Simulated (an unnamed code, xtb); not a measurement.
Ranking isomers of C3H4F

11 gas-phase structures of C3H4F, found in a search over its isomers (lower ones may exist). Each was relaxed with GFN2-xTB; where two conformers were screened, the lower at r2SCAN-D4/def2-SVP is listed:

A. `C=[C]CF`, a doublet
B. `C/C=[C]\F`, a doublet
C. `C/C=[C]/F`, a doublet
D. `[CH2]C(=C)F`, a doublet
E. `[CH2]/C=C\F`, a doublet
F. `F[C]1CC1`, a doublet
G. `F[C@@H]1[CH]C1`, a doublet
H. `[H]/[C]=C\CF`, a doublet
I. `[CH2]/C=C/F`, a doublet
J. `C/[C]=C\F`, a doublet
K. `[H]/[C]=C(/C)F`, a doublet

Task: Make a reasoned guess at their ranking by r2SCAN-D4/def2-SVP single-point energy.

Result: Calculated order at r2SCAN-D4/def2-SVP: D (0.0), E (1.1), I (2.2), J (26.3), B (27.2), C (27.5), F (28.7), K (29.6), A (29.8), G (31.0), H (33.4) kcal/mol. Less than 1 kcal/mol parts J and B; B and C; F and K; K and A, so the order within those pairs means little.

Energies above the lowest of each column, in kcal/mol; the last columns are at B3LYP/6-31G* geometries and were run for some of them only (a dash: not run or not comparable):

```csv
structure,GFN2-xTB,HF/STO-3G,r2SCAN-D4/def2-SVP,B3LYP/6-31G*,CCSD(T)/def2-SVP
D,0.5,0.5,0.0,0.0,0.0
E,0.8,0.0,1.1,1.6,1.0
I,0.0,0.0,2.2,2.3,2.0
J,21.3,24.2,26.3,–,–
B,23.6,17.5,27.2,–,–
C,23.8,18.1,27.5,–,–
F,19.9,21.9,28.7,–,–
K,26.7,25.4,29.6,–,–
A,24.9,30.6,29.8,–,–
G,22.2,29.8,31.0,–,–
H,29.5,31.2,33.4,–,–
```

CCSD(T)/def2-SVP puts D lowest of those it was run on; GFN2-xTB picks I, HF/STO-3G picks E. Flexible structures stand in one conformer each, not always the lowest. Frequencies (B3LYP/6-31G*) were run for D, E, I alone. Open shells are spin-unrestricted, some with notable spin contamination.

Over these structures GFN2-xTB departs from r2SCAN-D4/def2-SVP by 2.1 kcal/mol on average once a common shift is removed. The r2SCAN-D4/def2-SVP energy: about 7.2 s on a shared host (unnamed code, xtb 6.7.1 (Pople sets with spherical d functions)).

Hardware used for the timed runs behind this: one thread of AMD EPYC (Zen 3). The machines were shared, and the unnamed code was a development build.
